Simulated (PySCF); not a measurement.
Penta-2,4-diynenitrile, C₅HN.
Numbering: `[CH:1]#[C:2][C:3]#[C:4][C:5]#[N:6]` (hydrogens: H7 on C1)

Geometry (GFN2-xTB, Å), atoms numbered from 1 in this order:
```
atom  x, y, z in Å
C1    -2.526    0.391    0.141
C2    -1.333    0.207    0.133
C3     0.001    0.001    0.124
C4     1.203   -0.184    0.117
C5     2.542   -0.392    0.108
N6     3.679   -0.571    0.102
H7    -3.562    0.553    0.148
```

Vertical excitations from PySCF (density fitting, frozen core in the response, grid level 2 and gas phase unless stated; continuum runs use non-equilibrium linear response for the excitations) on a GFN2-xTB geometry. Reference run:

```tsv
settings	S1, eV (f)	S2, eV (f)	S3, eV (f)	S4, eV (f)	S5, eV (f)	S6, eV (f)	T1, eV (Tamm–Dancoff)	mean α (au)
CAM-B3LYP/def2-SVPD, full TDDFT, 8 singlets	4.02 (0.000)	4.20 (0.000)	4.20 (0.000)	6.32 (0.000)	6.60 (0.000)	6.60 (0.000)	3.25	71.3
```

Problem. What do these settings give: PBE0/6-311G**, start guess vsap, TDA, 25 singlets?

Solution. 
| settings | S1, eV (f) | S2, eV (f) | S3, eV (f) | S4, eV (f) | S5, eV (f) | S6, eV (f) | T1, eV (Tamm–Dancoff) | mean α (au) |
| --- | --- | --- | --- | --- | --- | --- | --- | --- |
| PBE0/6-311G**, start guess vsap, TDA, 25 singlets | 4.03 (0.000) | 4.21 (0.000) | 4.21 (0.000) | 6.24 (0.000) | 6.49 (0.000) | 6.49 (0.000) | 3.17 | 62.6 |

S1 moves by +0.01 eV; functional, basis and response scheme change together, so the shift can't be laid on one. States are counted by energy in each run and needn't keep their character from row to row.

All basis functions are spherical, in the Pople sets too.

Problem. Which orbital pairs make up S1 in each run, and how does it sit against the orbital gap?

Solution. 
| settings | S1 configurations (weight) | S1 (eV) | orbital gap (eV) | S1 − gap (eV) |
| --- | --- | --- | --- | --- |
| CAM-B3LYP/def2-SVPD, full TDDFT, 8 singlets | H→L 0.44, H−1→L+1 0.44 | 4.02 | 8.10 | -4.08 |
| PBE0/6-311G**, start guess vsap, TDA, 25 singlets | H→L+1 0.49, H−1→L 0.49 | 4.03 | 5.83 | -1.80 |

Where S1 or the frontier orbitals are degenerate, the weights hang on an arbitrary mixing within the set.

Time and hardware: of two timed runs behind this (inputs of 7 atoms), the shorter took 5.9 s of wall time and the longer 13 s, on one thread of Arm Neoverse V2 (where recorded). For example: TDDFT CAM-B3LYP/def2-SVPD, 13 s. Some hosts were shared with other jobs, which can slow a run.
